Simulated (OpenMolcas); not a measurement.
# ROHF/ANO-R0 (sfX2C) run of SiH3 (SMILES [SiH3])

Aim: the energy of SiH3. 

The calculation is run with OpenMolcas 26.06.

### 1 The molecule

The species is SiH3 (4 atoms), meant as a doublet with charge 0. SMILES: `[SiH3]`. The shape is that of a PBE0-D4/def2-TZVP optimisation.

Bond lengths: Si1–H2 1.486 Å, Si1–H3 1.486 Å, Si1–H4 1.486 Å. Angles: H2–Si1–H3 111.2°, H2–Si1–H4 111.2°, H3–Si1–H4 111.2°.

### 2 A single-point energy at ROHF/ANO-R0 (sfX2C)

File step1.input:

```
&GATEWAY
Coord
4
bohr
Si     0.55516374    -0.05083363    -0.30997178
H      1.05664036     1.25723479     2.12386319
H     -0.42337424    -2.64873462     0.11362923
H     -1.18842986     1.44233346    -1.92750175
Basis=ANO-R0
Group=NoSym
&SEWARD
&SCF
UHF
Spin=2
PrOrbitals=0
&RASSCF
FileOrb=$Project.UnaOrb
Spin=2
Nactel=1 0 0
Inactive=8
Ras2=1
OutOrbitals=Canonical
OrbListing=Nothing
```

On the command line:

```console
export MOLCAS_MEM=1860
pymolcas step1.input > step1.log
```

Log:

```text
--- Start Module: gateway ---

                                              &GATEWAY

                       available to each process: 1.9 GB of memory, 1 thread

++    Symmetry information:
      ---------------------

                    Character Table for C1

                             E
                    a        1  x, y, xy, Rz, z, xz, Ry, yz, Rx, I
--

++    Basis set information:
      ----------------------

      Basis set label: SI.ANO-R...3S2P.

      Electronic valence basis set:
      ------------------
      Associated Effective Charge  14.000000 au
      Associated Actual Charge     14.000000 au
      Nuclear Model: Finite nucleus - Gaussian distribution
        Gaussian exponent, Xi/bohr**(-2):  4.34677E+08

      Shell  nPrim  nBasis  Cartesian Spherical Contaminant
         s      16       3        X
         p      11       2        X

      Basis set label: H.ANO-R...1S.

      Electronic valence basis set:
      ------------------
      Associated Effective Charge   1.000000 au
      Associated Actual Charge      1.000000 au
      Nuclear Model: Finite nucleus - Gaussian distribution
        Gaussian exponent, Xi/bohr**(-2):  2.12482E+09

      Shell  nPrim  nBasis  Cartesian Spherical Contaminant
         s       7       1        X
--

++    Molecular structure info:
      -------------------------

                    ************************************************
                    **** Cartesian Coordinates / bohr, angstrom ****
                    ************************************************

     Center  Label                x              y              z                     x              y              z
        1      SI1              0.555164      -0.050834      -0.309972              0.293780      -0.026900      -0.164030
        2      H2               1.056640       1.257235       2.123863              0.559150       0.665300       1.123900
        3      H3              -0.423374      -2.648735       0.113629             -0.224040      -1.401650       0.060130
        4      H4              -1.188430       1.442333      -1.927502             -0.628890       0.763250      -1.019990

                    ***************************************
                    *    InterNuclear Distances / bohr    *
                    ***************************************

               1 SI1           2 H2            3 H3            4 H4
    1 SI1      0.000000
    2 H2       2.808216        0.000000
    3 H3       2.808214        4.635524        0.000000
    4 H4       2.808215        4.635532        4.635554        0.000000

                    *******************************************
                    *    InterNuclear Distances / angstrom    *
                    *******************************************

               1 SI1           2 H2            3 H3            4 H4
    1 SI1      0.000000
    2 H2       1.486044        0.000000
    3 H3       1.486043        2.453014        0.000000
    4 H4       1.486043        2.453018        2.453030        0.000000

                    **************************************
                    *    Valence Bond Angles / degree    *
                    **************************************
                          Atom centers                 Phi
                      2 H2       1 SI1      3 H3       111.25
                      2 H2       1 SI1      4 H4       111.25
                      3 H3       1 SI1      4 H4       111.25
--

            Nuclear Potential Energy             15.60329603 au

--- Stop Module: gateway /rc=_RC_ALL_IS_WELL_ ---

--- Start Module: seward ---

                                              &SEWARD

                       available to each process: 1.9 GB of memory, 1 thread

               SEWARD will generate:
                  Multipole Moment integrals up to order  2
                  Kinetic Energy integrals
                  Nuclear Attraction integrals (finite nuclei - Gaussian type)
                  One-Electron Hamiltonian integrals
                  Velocity integrals
                  Relativistic X2C integrals
                  Orbital angular momentum around (  0.4830  -0.0442  -0.2697 )
                  Velocity quadrupole around (  0.4830  -0.0442  -0.2697 )
                  Atomic mean-field integrals
                  Two-Electron Repulsion integrals

                   Integrals are discarded if absolute value <: 1.00E-14
                   Integral cutoff threshold is set to       <: 1.00E-16

            Nuclear Potential Energy             15.60329603 au

      Basis set specifications :
      Symmetry species         a
      Basis functions           12

--- Stop Module: seward /rc=_RC_ALL_IS_WELL_ ---

--- Start Module: scf ---

                                                &SCF

                       available to each process: 1.9 GB of memory, 1 thread

++    Input section:
      --------------

      Header of the integral files:

      Cartesian coordinates in angstrom:
      -----------------------------------------------------
      No.  Label        X            Y            Z
      -----------------------------------------------------
       1   SI1        0.29378000  -0.02690000  -0.16403000
       2   H2         0.55915000   0.66530000   1.12390000
       3   H3        -0.22404000  -1.40165000   0.06013000
       4   H4        -0.62889000   0.76325000  -1.01999000
      -----------------------------------------------------
      Nuclear repulsion energy =   15.60329603
--

++    Orbital specifications:
      -----------------------

[... 37 lines left out ...]
++ Convergence information
                               UHF SCF        iterations: Energy and convergence statistics
[... 13 lines left out ...]
       Convergence after   9 Iterations
[... 3 lines left out ...]
 *                                             SCF/KS-DFT Program, Final results                                             *
 *                                                       Final Results                                                       *
[... 76 lines left out ...]
      Title: Natural orbitals
[... 23 lines left out ...]
      Dipole Moment (debye):
[... 33 lines left out ...]
      Nuclear repulsion energy =   15.60329603
[... 57 lines left out ...]
      The MO-coefficients are taken from the file:
      step1.UnaOrb
      Title:UHF natural orbitals

      Total molecular charge    0.00

      ************************************************************************************************************************
      *                                            Wave function control section                                             *
      ************************************************************************************************************************

                                         RASSCF iterations: Energy and convergence statistics
                                         ----------------------------------------------------

          iter iter root      energy       change     param      element    value   shift minimum  type update hh:mm:ss
 Nr of preliminary CI iterations:   1
        1   1    4    1  -290.92713677    0.00E+00   3.90E-03    9  12 1  2.01E-03*  0.20   0.00    SX    NO    0:00:00
        2   1    4    1  -290.92715191   -1.51E-05*  1.90E-03    9  12 1  9.78E-04*  0.20   0.00    SX    NO    0:00:00
        3   1    4    1  -290.92715517   -3.25E-06*  9.47E-04    9  12 1  4.86E-04*  0.20   0.00    SX    NO    0:00:00
        4   1    4    1  -290.92715592   -7.55E-07*  4.78E-04    9  12 1  2.45E-04*  0.20   0.00    SX    NO    0:00:00
        5   1    4    1  -290.92715611   -1.85E-07*  4.80E-04    9  12 1  1.25E-04*  0.20   2.01    LS   YES    0:00:00
        6   1    3    1  -290.92715617   -6.21E-08* -3.64E-05    6   9 1 -2.77E-05   0.20   1.00    QN   YES    0:00:00
        7   1    3    1  -290.92715617   -1.86E-09  -3.18E-05    6   9 1 -1.25E-05   0.20   1.90    QN   YES    0:00:00
      Convergence after  7 iterations
        8   1    3    1  -290.92715617   -5.56E-10  -3.18E-05    7  11 1  8.76E-07   0.20   1.90    QN   YES    0:00:00

      ************************************************************************************************************************
                                                      Wave function printout:
                       occupation of active orbitals, and spin coupling of open shells (u,d: Spin up or down)
      ************************************************************************************************************************

      Note: transformation to natural orbitals
      has been made, which may change the order of the CSFs.

      printout of CI-coefficients larger than  0.05 for root  1
      energy=    -290.927156
      conf/sym  1     Coeff  Weight
             1  u   1.00000 1.00000

      Natural orbitals and occupation numbers for root  1
      sym 1:   1.000000

      ************************************************************************************************************************
      *                                                    Final results                                                     *
      ************************************************************************************************************************

++    Final optimization conditions:
      ------------------------------

      Average CI energy                            -290.92715617
      RASSCF energy for state  1                   -290.92715617
      Super-CI energy                                -0.00000000
      RASSCF energy change                           -0.00000000
      Max change in MO coefficients              -3.929E-05
      Max non-diagonal density matrix element    -3.175E-05
      Maximum BLB matrix element                  8.762E-07
      (orbital pair   7,  11 in symmetry   1)
      Norm of electronic gradient            1.575E-06
--

      Final state energy(ies):
      ------------------------

::    RASSCF root number  1 Total energy:   -290.92715617
      Von Neumann Entropy (Root   1) =  0.50000

      Mulliken population analysis for root number:  1
      -----------------------------------------------

++    Molecular charges:
      ------------------

      Mulliken charges per centre
      ---------------------------

                SI1     H2      H3      H4
      Total   13.9297  1.0234  1.0234  1.0234

      N-E      0.0703 -0.0234 -0.0234 -0.0234

      Total electronic charge=   17.000000

      Total            charge=   -0.000000
--

      Expectation values of various properties for root number:  1
      -----------------------------------------------------------

++    Molecular properties:
      ---------------------

      Charge (e):
                      =   -0.0000
      Dipole Moment (debye):
      Origin of the operator (angstrom)=    0.2556   -0.0234   -0.1427
                   X=  7.1023E-01               Y= -6.5035E-02               Z= -3.9657E-01           Total=  8.1604E-01
      Quadrupole Moment (debye*angstrom):
      Origin of the operator (angstrom)=    0.2556   -0.0234   -0.1427
                  XX= -2.2596E+01              XY= -1.1664E-01              XZ= -7.1123E-01              YY= -2.3860E+01
                  YZ=  6.5108E-02              ZZ= -2.3473E+01
      In traceless form (debye*angstrom)
                  XX=  1.0699E+00              XY= -1.7496E-01              XZ= -1.0668E+00              YY= -8.2478E-01
                  YZ=  9.7662E-02              ZZ= -2.4516E-01
--

      Mulliken spin population analysis for root number:  1
      ---------------------------------------------------

++    Molecular charges:
      ------------------

      Mulliken spin population per centre
      ---------------------------

                SI1     H2      H3      H4
      Total    0.9730  0.0090  0.0090  0.0090

      Total electronic spin=    1.000000
--

      LoProp population analysis for root number:  1
      -----------------------------------------------

++    LoProp analysis:
      ----------------

++    Static properties:
      ------------------

      LoProp Charges per center

                   SI1      H2       H3       H4
      Nuclear     14.0000   1.0000   1.0000   1.0000
      Electronic -13.9745  -1.0085  -1.0085  -1.0085

      Total        0.0255  -0.0085  -0.0085  -0.0085
--

      Natural Bond Order analysis for root number:  1

++    Natural Bond Order analysis
      ---------------------------
      Based on LoProp computed density
      -------------------------------------------------------------------------------------
      Atom A       Atom B       Bond Order
      -------------------------------------------------------------------------------------
      NBO located      0.996 non-bonded electrons on atom SI1
      NBO located      1.000 non-bonded electrons on atom SI1
      NBO located      1.000 non-bonded electrons on atom SI1
      NBO located      0.999 non-bonded electrons on atom SI1
      NBO located      0.999 non-bonded electrons on atom SI1
      The remaining    4.331 electrons are to be considered as diffuse
--

--

      Canonical orbitals are written to the RASORB file
      Natural orbitals for root   1 are written to the RASORB.1 file
      Spin density orbitals for root   1 are written to the SPDORB.1 file

--- Stop Module: rasscf /rc=_RC_ALL_IS_WELL_ ---

.##################.
.# Happy landing! #.
.##################.

    Timing: Wall=2.70 User=2.02 System=0.65
```

Wall time 3 s (1 thread of Arm Neoverse V1, shared host); peak memory 0.41 GiB.

### 3 Summary of results

Level: ROHF/ANO-R0 (sfX2C).

```
     quantity          value
 total energy  -290.92716 Eh
dipole moment         0.82 D
```
